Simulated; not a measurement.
Input (RPA@PBE/cc-pVTZ):

Input:
```yaml
crystal:
  periodic: [false, false, false]
  atoms:
    - {symbol: O, position_ang: [0.39958647, 1.19705172, 0.49062668]}
    - {symbol: C, position_ang: [0.16077201, 0.04986817, 0.01460440]}
    - {symbol: N, position_ang: [0.99490316, -0.87693290, -0.41154964]}
    - {symbol: C, position_ang: [-1.32751809, -0.33678506, -0.08884436]}
    - {symbol: H, position_ang: [-1.84871721, 0.39581689, -0.71352551]}
    - {symbol: H, position_ang: [-1.46283536, -1.33583130, -0.50633873]}
    - {symbol: H, position_ang: [-1.78317322, -0.28964351, 0.90550806]}
    - {symbol: H, position_ang: [1.93418841, -0.48672424, -0.28437002]}
basis:
  gaussian:
    orbitals: cc-pVTZ
hamiltonian:
  xc: pbe
total_charge: -1
magnetization: {spin_polarized: false}
correlation: {method: rpa, electrons: outside_noble_gas}
```

Output:

```
WARN dft: RAYON_NUM_THREADS=4 ignored (pool sized by the plan → 4); use --threads N
Functional definition: PBE
integrals: 0.23 GiB planned
1023 factors; integrals over basis functions are off by at most 1.1e-3 eV
mean field: 0.85 GiB planned
mean field evaluation 1: about -5665.8587 eV, gradient 5.6e1 eV
mean field evaluation 2: about -5665.8538 eV, gradient 5.6e1 eV
mean field evaluation 4: about -5669.8383 eV, gradient 3.5e1 eV
mean field evaluation 8: about -5672.2925 eV, gradient 8.4e-1 eV
mean field evaluation 16: about -5672.2932 eV, gradient 1.0e-4 eV
mean field -5672.29315796 eV, -208.4529287367 hartree, gradient 4.9e-6 eV, S^2 0.000000; 0 other end points of the search recorded, 0 dependent functions left out
4 core orbitals not correlated
reference -5643.72707873 eV, -207.4031446878 hartree; 12, 12 occupied and 160, 160 virtual orbitals, 1023 factors
Total energy: -5677.45580074 eV, -208.6426523594 hartree
```
